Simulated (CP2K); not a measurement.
**C2H6S (dimethyl sulfide): MP2/cc-pVDZ**

What is the vertical singlet–triplet gap of C2H6S (dimethyl sulfide) at MP2/cc-pVDZ? 

Program for the calculation: CP2K 2026.2.

1 further run of the same task is left out (set aside as unsound or not needed).

### 1 The molecule

C2H6S has 9 atoms, charge 0, and is taken as a singlet. SMILES: `CSC`. Geometry: relaxed at PBE0-D4/def2-TZVP.

Bond lengths: C1–S2 1.795 Å, S2–C3 1.795 Å, C1–H4 1.092 Å, C1–H5 1.090 Å, C1–H6 1.092 Å, C3–H7 1.092 Å, C3–H8 1.090 Å, C3–H9 1.092 Å. Some angles: C1–S2–C3 99.4°, S2–C1–H4 111.2°, S2–C1–H5 107.2°, S2–C1–H6 111.2°, S2–C3–H7 111.2°, S2–C3–H8 107.2°, S2–C3–H9 111.2°, H4–C1–H5 108.7°, H4–C1–H6 109.7°, H5–C1–H6 108.7°.

### 2 The energy at MP2/cc-pVDZ

molecule.inp

```
&GLOBAL
   PROJECT_NAME molecule
   RUN_TYPE ENERGY
   PRINT_LEVEL MEDIUM
&END GLOBAL

&FORCE_EVAL
   METHOD QUICKSTEP
   &DFT
      BASIS_SET_FILE_NAME ./cc_pvdz.basis
      POTENTIAL_FILE_NAME POTENTIAL
      &QS
         METHOD GAPW
         EPS_DEFAULT 1.0E-10
      &END QS
      &MGRID
         CUTOFF 280
         REL_CUTOFF 50
         NGRIDS 4
      &END MGRID
      &POISSON
         PERIODIC NONE
         POISSON_SOLVER MULTIPOLE
      &END POISSON
      &SCF
         SCF_GUESS ATOMIC
         EPS_SCF 1.0E-07
         MAX_SCF 100
         ADDED_MOS 10
         &DIAGONALIZATION
            ALGORITHM STANDARD
         &END DIAGONALIZATION
         &MIXING
            METHOD DIRECT_P_MIXING
            ALPHA 0.4
         &END MIXING
      &END SCF
      &XC
         &XC_FUNCTIONAL NONE
         &END XC_FUNCTIONAL
         &HF
            FRACTION 1
            &SCREENING
               EPS_SCHWARZ 1.0E-10
            &END SCREENING
            &MEMORY
               MAX_MEMORY 1050
            &END MEMORY
         &END HF
         &WF_CORRELATION
            &MP2
               METHOD DIRECT_CANONICAL
            &END MP2
            MEMORY 900
         &END WF_CORRELATION
      &END XC
      &PRINT
         &MOMENTS
            PERIODIC F
            REFERENCE COM
            MAX_MOMENT 1
         &END MOMENTS
         &MO ON
            ENERGIES T
            OCCUPATION_NUMBERS T
            NDIGITS 6
            &EACH
               QS_SCF 0
            &END EACH
            ADD_LAST NUMERIC
         &END MO
         &LOWDIN ON
         &END LOWDIN
         &HIRSHFELD OFF
         &END HIRSHFELD
      &END PRINT
   &END DFT
   &SUBSYS
      &CELL
         ABC 9.7 10.5 10.2
         PERIODIC NONE
      &END CELL
      &COORD
         C     -0.474900     1.046900    -0.732500
         S      0.826500    -0.185400    -0.836000
         C      0.522600    -1.063400     0.700100
         H     -1.461300     0.579200    -0.706700
         H     -0.404700     1.666000    -1.627400
         H     -0.347400     1.684100     0.145100
         H     -0.474300    -1.508800     0.710500
         H      1.262800    -1.861300     0.767400
         H      0.639300    -0.403800     1.562500
      &END COORD
      &TOPOLOGY
         &CENTER_COORDINATES
         &END CENTER_COORDINATES
      &END TOPOLOGY
      &KIND C
         BASIS_SET cc-pVDZ
         POTENTIAL ALL
         LEBEDEV_GRID 194
         RADIAL_GRID 100
      &END KIND
      &KIND S
         BASIS_SET cc-pVDZ
         POTENTIAL ALL
         LEBEDEV_GRID 194
         RADIAL_GRID 100
      &END KIND
      &KIND H
         BASIS_SET cc-pVDZ
         POTENTIAL ALL
         LEBEDEV_GRID 194
         RADIAL_GRID 100
      &END KIND
   &END SUBSYS
&END FORCE_EVAL
```

On the command line:

```sh
$ OMP_NUM_THREADS=1 cp2k.psmp -i molecule.inp > molecule.out 2>&1
```

What it wrote:

```text
CP2K| version string:                                       CP2K version 2026.2
[...]
 GLOBAL| Method name                                                        CP2K
[...]
 GLOBAL| Run type                                                         ENERGY
[...]
 DFT| Spin restricted Kohn-Sham (RKS) calculation                            RKS
 DFT| Multiplicity                                                             1
[...]
 DFT| Charge                                                                   0
[...]
 QS| Method:                                                                GAPW
[...]
 QS| Density cutoff [a.u.]:                                                140.0
[...]
 QS| Relative density cutoff [a.u.]:                                        25.0
[...]
                             - Atoms:                                          9
[...]
                             - Spherical basis functions:                     76
[...]
 Number of electrons:                                                         34
[...]
     1 P_Mix/Diag. 0.40E+00    4.8     0.73124898      -477.5916966612 -4.78E+02
[...]
    16 DIIS/Diag.  0.82E-07    0.3     0.00000008      -476.7585042526 -5.12E-13
  *** SCF run converged in    16 steps ***
[...]
  Overlap energy of the core charge distribution:               0.00000510083496
  Self energy of the core charge distribution:               -238.63182912015878
  Core Hamiltonian energy:                                   -240.10639181576548
  Hartree energy:                                              72.70852427735856
  Exchange-correlation energy:                                  0.00000000000000
  Hartree-Fock Exchange energy:                               -37.57102717503165
[...]
                     Mulliken Population Analysis
 #  Atom  Element  Kind  Atomic population                           Net charge
       1     C        1          6.140705                             -0.140705
       2     S        2         16.098442                             -0.098442
       3     C        1          6.140628                             -0.140628
       4     H        3          0.938294                              0.061706
       5     H        3          0.931945                              0.068055
       6     H        3          0.939641                              0.060359
       7     H        3          0.939210                              0.060790
       8     H        3          0.932105                              0.067895
       9     H        3          0.939029                              0.060971
 # Total charge                             34.000000                 -0.000000
[...]
  Dipole moment [Debye]
    X= -0.1159870E+01 Y=  0.2548032E+00 Z=  0.1176495E+01  Total=      1.6716354
[...]
 ENERGY| Total FORCE_EVAL ( QS ) energy [hartree]           -477.200568424917947
[...]
```

Wall time 17 s (1 thread of Arm Neoverse V1, shared host); peak memory 0.53 GiB.

### 3 The triplet at the same level

qs.inp

```
&GLOBAL
  PROJECT_NAME qs
  RUN_TYPE ENERGY
  PRINT_LEVEL MEDIUM
&END GLOBAL

&FORCE_EVAL
  METHOD QS
  &DFT
    BASIS_SET_FILE_NAME ./cc_pvdz.basis
    POTENTIAL_FILE_NAME POTENTIAL
    MULTIPLICITY 3
    UKS T
    &QS
      METHOD GAPW
      EPS_DEFAULT 1.0E-10
    &END QS
    &MGRID
      CUTOFF 280
      REL_CUTOFF 50
      NGRIDS 4
    &END MGRID
    &POISSON
      PERIODIC NONE
      POISSON_SOLVER MULTIPOLE
    &END POISSON
    &SCF
      SCF_GUESS ATOMIC
      EPS_SCF 1.0E-06
      MAX_SCF 30
      &OT
        MINIMIZER DIIS
        PRECONDITIONER FULL_ALL
      &END OT
      &OUTER_SCF
        EPS_SCF 1.0E-06
        MAX_SCF 5
      &END OUTER_SCF
    &END SCF
    &XC
      &XC_FUNCTIONAL NONE
      &END XC_FUNCTIONAL
      &HF
        FRACTION 1
        &SCREENING
          EPS_SCHWARZ 1.0E-10
        &END SCREENING
        &MEMORY
          MAX_MEMORY 1050
        &END MEMORY
      &END HF
      &WF_CORRELATION
        &MP2
          METHOD DIRECT_CANONICAL
        &END MP2
        MEMORY 900
      &END WF_CORRELATION
    &END XC
    &PRINT
      &MOMENTS
        PERIODIC F
        REFERENCE COM
        MAX_MOMENT 1
      &END MOMENTS
      &MO_CUBES
        NLUMO 1
        NHOMO -1
        WRITE_CUBE F
      &END MO_CUBES
      &LOWDIN ON
      &END LOWDIN
      &HIRSHFELD OFF
      &END HIRSHFELD
    &END PRINT
  &END DFT
  &SUBSYS
    &CELL
      ABC 9.7 10.5 10.2
      PERIODIC NONE
    &END CELL
    &COORD
      SCALED T
      C    0.46127320   0.60814286   0.43136765
      S    0.59543814   0.49078095   0.42122059
      C    0.56410825   0.40716190   0.57181863
      H    0.35958247   0.56360000   0.43389706
      H    0.46851031   0.66710476   0.34363235
      H    0.47441753   0.66882857   0.51740686
      H    0.46133505   0.36474286   0.57283824
      H    0.64041753   0.33117143   0.57841667
      H    0.57613918   0.46998095   0.65636765
    &END COORD
    &KIND C
      BASIS_SET cc-pVDZ
      POTENTIAL ALL
      LEBEDEV_GRID 194
      RADIAL_GRID 100
    &END KIND
    &KIND S
      BASIS_SET cc-pVDZ
      POTENTIAL ALL
      LEBEDEV_GRID 194
      RADIAL_GRID 100
    &END KIND
    &KIND H
      BASIS_SET cc-pVDZ
      POTENTIAL ALL
      LEBEDEV_GRID 194
      RADIAL_GRID 100
    &END KIND
  &END SUBSYS
&END FORCE_EVAL
```

On the command line:

```sh
$ OMP_NUM_THREADS=1 cp2k.psmp -i qs.inp > qs.out 2>&1
```

What it wrote (excerpt; [...] marks lines left out):

```text
CP2K| version string:                                       CP2K version 2026.2
[...]
 GLOBAL| Method name                                                        CP2K
[...]
 GLOBAL| Run type                                                         ENERGY
[...]
 DFT| Spin unrestricted (spin-polarized) Kohn-Sham calculation               UKS
 DFT| Multiplicity                                                             3
[...]
 DFT| Charge                                                                   0
[...]
 QS| Method:                                                                GAPW
[...]
 QS| Density cutoff [a.u.]:                                                140.0
[...]
 QS| Relative density cutoff [a.u.]:                                        25.0
[...]
                             - Atoms:                                          9
[...]
                             - Spherical basis functions:                     76
[...]
 Number of electrons:                                                         18
[...]
     1 OT DIIS     0.15E+00    5.0     0.23338574      -444.4015332398 -4.44E+02
[...]
    13 OT DIIS     0.15E+00    0.6     0.00000062      -476.5564596079 -1.14E-05
  *** SCF run converged in    13 steps ***
[...]
  Overlap energy of the core charge distribution:               0.00000510083455
  Self energy of the core charge distribution:               -238.63182912015878
  Core Hamiltonian energy:                                   -239.88000311923753
  Hartree energy:                                              72.76698996725464
  Exchange-correlation energy:                                  0.00000000000000
  Hartree-Fock Exchange energy:                               -37.57337907409615
[...]
                     Mulliken Population Analysis
 #  Atom  Element  Kind  Atomic population (alpha,beta) Net charge  Spin moment
       1     C        1         3.123812     3.040135    -0.163947     0.083677
       2     S        2         8.783517     7.156504     0.059979     1.627013
       3     C        1         3.123465     3.040271    -0.163736     0.083194
       4     H        3         0.501169     0.454829     0.044002     0.046340
[...]
  Dipole moment [Debye]
    X= -0.8136855E+00 Y=  0.1756220E+00 Z=  0.8241203E+00  Total=      1.1713674
[...]
 HOMO - LUMO gap [eV] :   12.081995
[...]
 ENERGY| Total FORCE_EVAL ( QS ) energy [hartree]           -476.988780768052834
[...]
```

Run time: 66 s. Hardware: 1 thread of Arm Neoverse V1, shared host; peak memory 0.56 GiB.

### 4 What came out

At MP2/cc-pVDZ:

```
                                                           quantity          value
                                              singlet: total energy  -477.20057 Eh
   singlet: dipole moment (of the density that the program reports)         1.67 D
                       singlet: HOMO energy (Hartree–Fock orbitals)       -9.03 eV
                       singlet: LUMO energy (Hartree–Fock orbitals)        4.88 eV
                     singlet: HOMO–LUMO gap (Hartree–Fock orbitals)       13.91 eV
                                        singlet: correlation energy     -442.1 mEh
                                              triplet: total energy  -476.98878 Eh
   triplet: dipole moment (of the density that the program reports)         1.17 D
triplet: HOMO energy (Hartree–Fock orbitals) (highest over α and β)       -3.09 eV
 triplet: LUMO energy (Hartree–Fock orbitals) (lowest over α and β)        0.63 eV
                                        triplet: correlation energy     -432.3 mEh
                         triplet: ⟨S²⟩ of the reference determinant          2.018
                   vertical energy of the triplet above the singlet       5.763 eV
```

**Reading.** At this shape the triplet lies 5.76 eV (133 kcal/mol) above the singlet.
